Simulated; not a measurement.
## Reading a saddle point

A first-order saddle point of BNH$_{3}$F, singlet, PBE0-D4/def2-TZVP, with one imaginary mode of 547i cm⁻¹:

```xyz
6
angstrom
B -0.3260 0.1591 -0.5145
F 0.4519 1.3532 0.6236
N 0.0901 -0.8469 0.1880
H 0.6052 0.3766 0.9170
H -0.8437 0.8021 -1.3538
H 0.0224 -1.8440 0.1398
```

Program: an electronic-structure code. Basis: def2-TZVPP and def2-QZVPP. Cores are frozen in the correlated methods. Extrapolation: Hartree–Fock as exp(−7.88 √X), correlation as X^−2.97.

Which contacts change along the imaginary mode, and what lies on either side? (A judgement: the text doesn't fix the answer.)

The calculation gives: The step is BNH₃F ([NH2][BH][F]) → BNH₂ ([BH][NH]) + HF, with the molecules in contact on both sides. Shortening one way: F2–H4; lengthening the same way: B1–F2, N3–H4.
```csv
pair,one side (Å),saddle (Å),other side (Å)
F2–H4,2.61,1.03,0.94
B1–F2,1.34,1.82,3.22
N3–H4,1.01,1.51,1.89
```

Which side is lower, and how far does the saddle lie above each? (An estimate is asked for; the value comes from the calculation.)

The calculation gives: The side with B1–F2, N3–H4 short is lower by 59.14 kcal/mol; the saddle lies 75.01 kcal/mol above it and 15.87 kcal/mol above the other (CCSD(T) at an estimated basis limit (MP2 extrapolated from triple and quadruple zeta, plus CCSD(T) − MP2 in triple zeta); electronic energies).

The T1 diagnostic stays at or below 0.016.

Labels in which every atom is bracketed show which atoms are joined, not bond orders.

For scale, one of the runs: CCSD(T)/def2-TZVPP, 135 basis functions, launched by `dft run in.yaml --threads 2 --pin off --events-out ev --progress --plain --max-ram 4352MiB`. Hardware: 2 CPU threads of an Intel Xeon Platinum 8259CL, shared host. Wall time 8 s; peak host memory 0.77 GiB.
